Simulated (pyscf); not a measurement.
Structures and frequencies: ωB97X-D3(BJ)/def2-SVP in PySCF.

Problem. H₂N–SiH(Cl)–Cl (SMILES N[SiH](Cl)Cl) + H₂O (SMILES O) → H₂N–Si:–Cl (SMILES N[Si]Cl) [singlet] + HCl (SMILES Cl) + H₂O (SMILES O)
Surface: singlet. Broken: Cl–Si, H–Si, H–O. Formed: Cl–H, H–O. Give ΔE‡ and ΔE from PBE/def2-TZVP, relative to the separated reactants.

Solution. ΔE‡ = 167.0 kJ/mol, ΔE = +208.3 kJ/mol. ωB97M-D3(BJ)/def2-TZVP gives 205.3 kJ/mol and +218.3 kJ/mol. Zero-point energy shifts the barrier by +1.9 kJ/mol. It is a multi-bond step, with an imaginary mode of 418i cm⁻¹. On the product side the descent ends in a bound adduct, 56.0 kJ/mol under the separated species and 25.3 kJ/mol under the saddle at ωB97X-D3(BJ)/def2-TZVP. At PBE the saddle lies under the separated products, which points to a path from their complex (located at ωB97X-D3(BJ) alone), and parting the products costs more than the saddle. At ωB97X-D3(BJ)/def2-TZVP the barrier from the zero used here is 215.0 kJ/mol. The same reactants have a lower exit, to H₂N–SiH(OH)–Cl + HCl (barrier +36.7 kJ/mol at ωB97M-D3(BJ)/def2-TZVP, against +205.3 kJ/mol here). One saddle was located; it need not be the lowest between these sides.
